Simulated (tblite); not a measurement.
C2H6, triplet, at the geometry of the source list (a higher spin typed on purpose: for a closed-shell molecule this is an excited state); GFN1-xTB in tblite.

Input for tblite:
```
$ tblite run mol.xyz --method gfn1 --charge 0 --spin 2 --grad --json tblite.json --no-restart

# file mol.xyz
8

C     -0.75270000     0.10480000    -0.01340000
C      0.75270000    -0.10480000     0.01340000
H     -1.21990000    -0.55900000    -0.73750000
H     -0.99280000     1.13000000    -0.28650000
H     -1.18600000    -0.09780000     0.96360000
H      0.99280000    -1.13000000     0.28650000
H      1.21990000     0.55900000     0.73750000
H      1.18600000     0.09780000    -0.96360000
```

What the program printed (banner, timings and long lists left out):

```
xTB calculator
 | screened Coulomb repulsion
 | Coulomb electrostatics
 |  * isotropic Klopman-Ohno-Mataga-Nishimoto electrostatics
 |  * onsite third-order electrostatics
 | DFT-D3(BJ) dispersion correction

halogen bonding energy    0.0000000000000E+00 Eh
repulsion energy          1.1445528611349E-01 Eh
dispersion energy        -1.3281920209444E-03 Eh
number of electrons       1.4000000000000E+01 e
integral cutoff           1.9731147476801E+01 bohr

------------------------------------------------------------
  cycle        total energy    energy error   density error
------------------------------------------------------------
      1     -7.113327061813  -7.2264542E+00   4.6478616E-01
      2     -7.114623780501  -1.2967187E-03   2.8365618E-01
      3     -7.114640368290  -1.6587789E-05   9.8611125E-03
      4     -7.114713429585  -7.3061295E-05   2.9982693E-04
      5     -7.114713509194  -7.9608617E-08   2.1017189E-04
      6     -7.114713593916  -8.4722537E-08   2.0849976E-06
------------------------------------------------------------

electronic energy        -7.2278406880088E+00 Eh
total energy             -7.1147135939163E+00 Eh

Post processing:
 | Mayer-Wiberg bond orders

[Info] Tight-binding results written to 'tblite.txt'
[Info] JSON dump of results written to 'tblite.json'
```
